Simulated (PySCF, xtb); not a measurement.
Bonds broken one at a time in the series allenyl-X. All species are isolated molecules in the gas phase. One relaxed conformer stands for each flexible species; it need not be the lowest. Strings in code marks are SMILES.

Quantity: homolytic bond dissociation enthalpy at 298 K (no spin–orbit term), in eV. Enthalpy corrections at 298 K come from GFN2-xTB frequencies (xtb).

Level 1: B3LYP/6-311+G** // B3LYP-D3(BJ)/def2-TZVP (PySCF)
Level 2: BP86/6-31G* // B3LYP-D3(BJ)/def2-TZVP (PySCF)
Level 3: M06-2X/6-31G* // B3LYP-D3(BJ)/def2-TZVP (PySCF)
Level 4: PBE/6-31G* // B3LYP-D3(BJ)/def2-TZVP (PySCF)

```tsv
species	level 1	level 2	level 3	level 4
C–O bond of `C=C=COC`, giving `C[O]` and `[CH]=C=C`	2.86	3.30	3.51	3.40
C–N bond of `C=C=CN`, giving `[CH]=C=C` and `[NH2]`	3.18	3.55	3.66	3.66
C–S bond of `C=C=CS`, giving `[CH]=C=C` and `[SH]`	2.50	2.88	2.93	2.98
C–S bond of `C=C=CSC`, giving `C[S]` and `[CH]=C=C`	2.43	2.80	2.94	2.91
C–Cl bond of `C=C=CCl`, giving `[CH]=C=C` and `[Cl]`	2.84	3.25	3.23	3.34
C–O bond of `C=C=CO`, giving `[CH]=C=C` and `[OH]`	3.44	3.96	3.94	4.06
C–C bond of `C=C=CCO`, giving `[CH2]O` and `[CH]=C=C`	3.03	3.33	3.59	3.44
C–F bond of `C=C=CF`, giving `[CH]=C=C` and `[F]`	4.06	4.63	4.42	4.71
C–C bond of `C=C=CCC`, giving `[CH2]C` and `[CH]=C=C`	3.09	3.41	3.66	3.53
C–Si bond of `C=C=C[SiH3]`, giving `[CH]=C=C` and `[SiH3]`	3.14	3.31	3.51	3.38
C–O bond of `C=C=CCO`, giving `[CH2]C=C=C` and `[OH]`	3.22	3.56	3.74	3.65
O–C bond of `C=C=COC`, giving `C=C=C[O]` and `[CH3]`	2.37	2.64	2.98	2.73
```
